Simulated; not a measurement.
Stretching the Cl1–O2 bond in ClO (multiplicity 2 held). Energies count from the point at 1.580 Å.


R- and RO- levels are restricted; in cc, def2 and unpolarised 6-31G sets they are followed outwards from rest. U- levels take the lowest unrestricted solution at each point, which mixes spins at long bonds. Left out are points that failed, MP2 points that dive below the minimum, coupled-cluster points behind a jump of the amplitudes or a sharp parting from full CI or MRCI, small-basis points behind a change of solution, and semi-empirical points at long bonds. Curves can end on different states.

Cores are frozen in the correlated methods.

Run with an electronic-structure code.

Energies in kcal/mol.

```json
[
 {"R (Å)": "1.264", "RO-HF/cc-pV(T+d)Z": "67.5", "RO-r2SCAN/cc-pV(T+d)Z": "68.1", "RO-MP2/cc-pV(T+d)Z": "58.3", "U-CCSD/cc-pV(T+d)Z": "68.4", "U-CCSD(T)/cc-pV(T+d)Z": "70.0"},
 {"R (Å)": "1.422", "RO-HF/cc-pV(T+d)Z": "13.4", "RO-r2SCAN/cc-pV(T+d)Z": "11.4", "RO-MP2/cc-pV(T+d)Z": "7.2", "U-CCSD/cc-pV(T+d)Z": "11.6", "U-CCSD(T)/cc-pV(T+d)Z": "12.2"},
 {"R (Å)": "1.580", "RO-HF/cc-pV(T+d)Z": "0.0", "RO-r2SCAN/cc-pV(T+d)Z": "0.0", "RO-MP2/cc-pV(T+d)Z": "0.0", "U-CCSD/cc-pV(T+d)Z": "0.0", "U-CCSD(T)/cc-pV(T+d)Z": "0.0"},
 {"R (Å)": "1.738", "RO-HF/cc-pV(T+d)Z": "5.9", "RO-r2SCAN/cc-pV(T+d)Z": "6.9", "RO-MP2/cc-pV(T+d)Z": "7.0", "U-CCSD/cc-pV(T+d)Z": "6.3", "U-CCSD(T)/cc-pV(T+d)Z": "5.7"},
 {"R (Å)": "1.896", "RO-HF/cc-pV(T+d)Z": "20.8", "RO-r2SCAN/cc-pV(T+d)Z": "20.9", "RO-MP2/cc-pV(T+d)Z": "20.1", "U-CCSD/cc-pV(T+d)Z": "19.7", "U-CCSD(T)/cc-pV(T+d)Z": "18.4"},
 {"R (Å)": "2.133", "RO-HF/cc-pV(T+d)Z": "48.7", "RO-r2SCAN/cc-pV(T+d)Z": "44.7", "RO-MP2/cc-pV(T+d)Z": "42.5", "U-CCSD/cc-pV(T+d)Z": "38.6", "U-CCSD(T)/cc-pV(T+d)Z": "39.0"},
 {"R (Å)": "2.370", "RO-HF/cc-pV(T+d)Z": "76.2", "RO-r2SCAN/cc-pV(T+d)Z": "66.3", "RO-MP2/cc-pV(T+d)Z": "62.3", "U-CCSD/cc-pV(T+d)Z": "47.6", "U-CCSD(T)/cc-pV(T+d)Z": "51.1"},
 {"R (Å)": "2.765", "RO-HF/cc-pV(T+d)Z": "113.9", "RO-r2SCAN/cc-pV(T+d)Z": "92.9", "RO-MP2/cc-pV(T+d)Z": "82.9", "U-CCSD/cc-pV(T+d)Z": "50.9", "U-CCSD(T)/cc-pV(T+d)Z": "56.1"},
 {"R (Å)": "3.159", "RO-HF/cc-pV(T+d)Z": "140.8", "RO-r2SCAN/cc-pV(T+d)Z": "109.0", "RO-MP2/cc-pV(T+d)Z": "87.9", "U-CCSD/cc-pV(T+d)Z": "51.1", "U-CCSD(T)/cc-pV(T+d)Z": "56.4"},
 {"R (Å)": "3.633", "RO-HF/cc-pV(T+d)Z": "162.4", "RO-r2SCAN/cc-pV(T+d)Z": "119.3", "RO-MP2/cc-pV(T+d)Z": "77.9", "U-CCSD/cc-pV(T+d)Z": "51.1", "U-CCSD(T)/cc-pV(T+d)Z": "56.5"},
 {"R (Å)": "4.265", "RO-HF/cc-pV(T+d)Z": "179.3", "RO-r2SCAN/cc-pV(T+d)Z": "125.2", "RO-MP2/cc-pV(T+d)Z": "48.9", "U-CCSD/cc-pV(T+d)Z": "51.4", "U-CCSD(T)/cc-pV(T+d)Z": "56.8"},
 {"R (Å)": "5.055", "RO-HF/cc-pV(T+d)Z": "190.3", "RO-r2SCAN/cc-pV(T+d)Z": "127.4", "RO-MP2/cc-pV(T+d)Z": "5.1", "U-CCSD/cc-pV(T+d)Z": "51.6", "U-CCSD(T)/cc-pV(T+d)Z": "57.0"},
 {"R (Å)": "6.319", "RO-HF/cc-pV(T+d)Z": "198.6", "RO-r2SCAN/cc-pV(T+d)Z": "128.0", "RO-MP2/cc-pV(T+d)Z": "left out", "U-CCSD/cc-pV(T+d)Z": "51.6", "U-CCSD(T)/cc-pV(T+d)Z": "57.1"}
]
```

Doubts at one or more of the structures used: a restricted determinant that unrestricted orbitals would lower (RO-HF/cc-pV(T+d)Z, RO-r2SCAN/cc-pV(T+d)Z, RO-MP2/cc-pV(T+d)Z); a spin-contaminated determinant (U-CCSD/cc-pV(T+d)Z, U-CCSD(T)/cc-pV(T+d)Z); T1 above 0.05 (U-CCSD/cc-pV(T+d)Z, U-CCSD(T)/cc-pV(T+d)Z).
